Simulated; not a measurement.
Relaxation of methylamine (intended: SMILES CN; reference geometry (rough xTB geometry)). Method: PBE-D3(BJ)/def2-TZVP, restricted.

Input:
```yaml
crystal:
  periodic: [false, false, false]
  atoms:
    - { symbol: C, position_ang: [-0.5627, 0.1005, -0.0193] }
    - { symbol: N, position_ang: [0.8465, -0.0984, -0.294] }
    - { symbol: H, position_ang: [-1.1369, -0.6027, -0.622] }
    - { symbol: H, position_ang: [-0.8359, 1.1111, -0.3182] }
    - { symbol: H, position_ang: [-0.8506, -0.0373, 1.035] }
    - { symbol: H, position_ang: [1.1339, -1.0331, -0.0192] }
    - { symbol: H, position_ang: [1.4057, 0.56, 0.2377] }
basis:
  gaussian: { orbitals: def2-TZVP }
hamiltonian:
  xc: pbe
  dispersion: d3bj
magnetization:
  spin_polarized: false
relax:
  f_tol: 0.004
  max_steps: 150
  escape_saddle: false
```

Output:

```
[...]
integrals: 0.02 GiB planned
555 factors; their error is unknown
mean field: 0.18 GiB planned
mean field evaluation 1: about -2595.6318 eV, gradient 7.0e1 eV
mean field evaluation 2: about -2572.5235 eV, gradient 1.2e2 eV
mean field evaluation 4: about -2605.7329 eV, gradient 8.9e0 eV
mean field evaluation 8: about -2605.8928 eV, gradient 1.6e-2 eV
mean field evaluation 16: about -2605.8717 eV, gradient 1.0e-5 eV
mean field -2605.87171019 eV, -95.7640190263 hartree, gradient 1.0e-5 eV, S^2 0.000000; 0 other end points of the search recorded, 0 dependent functions left out
the calculation of the forces begins
reference -2605.87174046 eV, -95.7640201385 hartree; 9, 9 occupied and 83, 83 virtual orbitals, 555 factors
relax step   1: F+E_penalty+E_count = -2605.94438706 eV  Δ(F+E_penalty+E_count) = +0.000e0 eV  max|allowed force component| = 3.502e-1 eV/Å  Δτ_max = 0.0000 Å  (26 SCF iters, accepted)
these checks for a lower state are left out or cut short: starts, cluster_reference, orbital_swaps, neighbouring_geometries, increment
integrals: 0.02 GiB planned
555 factors; their error is unknown
mean field: 0.18 GiB planned
mean field -2605.88472821 eV, -95.7644974296 hartree, gradient 8.7e-6 eV, S^2 0.000000; 0 other end points of the search recorded, 0 dependent functions left out
the calculation of the forces begins
reference -2605.88475858 eV, -95.7644985457 hartree; 9, 9 occupied and 83, 83 virtual orbitals, 555 factors
relax step   2: F+E_penalty+E_count = -2605.95718273 eV  Δ(F+E_penalty+E_count) = -1.280e-2 eV  max|allowed force component| = 1.665e-1 eV/Å  Δτ_max = 0.0172 Å  (29 SCF iters, accepted)
these checks for a lower state are left out or cut short: starts, cluster_reference, orbital_swaps, neighbouring_geometries, increment
integrals: 0.02 GiB planned
555 factors; their error is unknown
mean field: 0.18 GiB planned
mean field -2605.88620094 eV, -95.7645515513 hartree, gradient 8.8e-6 eV, S^2 0.000000; 0 other end points of the search recorded, 0 dependent functions left out
the calculation of the forces begins
reference -2605.88623132 eV, -95.7645526677 hartree; 9, 9 occupied and 83, 83 virtual orbitals, 555 factors
relax step   3: F+E_penalty+E_count = -2605.95860261 eV  Δ(F+E_penalty+E_count) = -1.420e-3 eV  max|allowed force component| = 5.612e-2 eV/Å  Δτ_max = 0.0058 Å  (30 SCF iters, accepted)
these checks for a lower state are left out or cut short: starts, cluster_reference, orbital_swaps, neighbouring_geometries, increment
integrals: 0.02 GiB planned
555 factors; their error is unknown
mean field: 0.18 GiB planned
mean field evaluation 32: about -2605.9078 eV, gradient 5.9e-1 eV
mean field -2605.88638270 eV, -95.7645582310 hartree, gradient 8.9e-6 eV, S^2 0.000000; 0 other end points of the search recorded, 0 dependent functions left out
the calculation of the forces begins
reference -2605.88641303 eV, -95.7645593456 hartree; 9, 9 occupied and 83, 83 virtual orbitals, 555 factors
relax step   4: F+E_penalty+E_count = -2605.95880512 eV  Δ(F+E_penalty+E_count) = -2.025e-4 eV  max|allowed force component| = 2.882e-2 eV/Å  Δτ_max = 0.0070 Å  (30 SCF iters, accepted)
these checks for a lower state are left out or cut short: starts, cluster_reference, orbital_swaps, neighbouring_geometries, increment
integrals: 0.02 GiB planned
555 factors; their error is unknown
mean field: 0.18 GiB planned
mean field -2605.88640949 eV, -95.7645592156 hartree, gradient 9.0e-6 eV, S^2 0.000000; 0 other end points of the search recorded, 0 dependent functions left out
the calculation of the forces begins
reference -2605.88643981 eV, -95.7645603298 hartree; 9, 9 occupied and 83, 83 virtual orbitals, 555 factors
relax step   5: F+E_penalty+E_count = -2605.95882785 eV  Δ(F+E_penalty+E_count) = -2.273e-5 eV  max|allowed force component| = 5.808e-3 eV/Å  Δτ_max = 0.0012 Å  (31 SCF iters, accepted)
these checks for a lower state are left out or cut short: starts, cluster_reference, orbital_swaps, neighbouring_geometries, increment
integrals: 0.02 GiB planned
555 factors; their error is unknown
mean field: 0.18 GiB planned
mean field -2605.88641025 eV, -95.7645592433 hartree, gradient 8.9e-6 eV, S^2 0.000000; 0 other end points of the search recorded, 0 dependent functions left out
the calculation of the forces begins
reference -2605.88644057 eV, -95.7645603576 hartree; 9, 9 occupied and 83, 83 virtual orbitals, 555 factors
relax step   6: F+E_penalty+E_count = -2605.95882929 eV  Δ(F+E_penalty+E_count) = -1.440e-6 eV  max|allowed force component| = 4.826e-4 eV/Å  Δτ_max = 0.0002 Å  (30 SCF iters, accepted)
integrals: 0.02 GiB planned
555 factors; their error is unknown
mean field: 0.18 GiB planned
mean field evaluation 64: about -2605.9049 eV, gradient 1.4e0 eV
mean field -2605.88641025 eV, -95.7645592433 hartree, gradient 8.9e-6 eV, S^2 0.000000; 1 other end points of the search recorded, 0 dependent functions left out
the calculation of the forces begins
reference -2605.88644057 eV, -95.7645603576 hartree; 9, 9 occupied and 83, 83 virtual orbitals, 555 factors
Total energy: -2605.95885962 eV, -95.7672217085 hartree
Atom 0 at    -0.562652     0.100228    -0.017448 Å, force     0.000148    -0.000071    -0.000153 eV/Å
Atom 1 at     0.861662    -0.096434    -0.304490 Å, force    -0.000226     0.000186    -0.000085 eV/Å
Atom 2 at    -1.153572    -0.603183    -0.621817 Å, force    -0.000034    -0.000187     0.000125 eV/Å
Atom 3 at    -0.856729     1.114061    -0.325490 Å, force     0.000008     0.000125     0.000098 eV/Å
Atom 4 at    -0.862009    -0.030729     1.041372 Å, force     0.000014     0.000063    -0.000141 eV/Å
Atom 5 at     1.149572    -1.035345    -0.022713 Å, force    -0.000067    -0.000483    -0.000044 eV/Å
Atom 6 at     1.423727     0.551501     0.250585 Å, force     0.000157     0.000366     0.000200 eV/Å
Dipole moment:    -0.014543    -0.044774     0.274632 e Å
```

Vibrations at the relaxed geometry, end of the output:

```
the calculation of the forces begins
reference -2605.88640057 eV, -95.7645588878 hartree; 9, 9 occupied and 83, 83 virtual orbitals, 555 factors
Total energy: -2605.95885964 eV, -95.7672217096 hartree
Atom 0 at    -0.562652     0.100228    -0.017448 Å, force     0.000148    -0.000070    -0.000154 eV/Å
Atom 1 at     0.861662    -0.096434    -0.304490 Å, force    -0.000224     0.000188    -0.000088 eV/Å
Atom 2 at    -1.153572    -0.603183    -0.621817 Å, force    -0.000032    -0.000186     0.000127 eV/Å
Atom 3 at    -0.856729     1.114061    -0.325490 Å, force     0.000007     0.000125     0.000097 eV/Å
Atom 4 at    -0.862009    -0.030729     1.041372 Å, force     0.000012     0.000058    -0.000140 eV/Å
Atom 5 at     1.149572    -1.035345    -0.022713 Å, force    -0.000071    -0.000481    -0.000042 eV/Å
Atom 6 at     1.423727     0.551501     0.250586 Å, force     0.000160     0.000366     0.000200 eV/Å
Dipole moment:    -0.014543    -0.044774     0.274632 e Å
Vibrations: 300.44 813.19 947.98 1040.27 1132.35 1306.34 1403.87 1442.64 1466.12 1613.34 2894.16 2996.28 3035.88 3404.28 3481.87 cm⁻¹, zero-point energy 1.691084 eV
```

Outcome: the intended bonds are there; minimum. Bonds are judged by distance (1.2 times the sum of covalent radii, 1.32 for bridging hydrogen, 1.5 where pieces are held stiffly; atoms across a flat four-ring of two O, N, S or halogen bridges, and doubly bridged s-block atoms, are not joined).
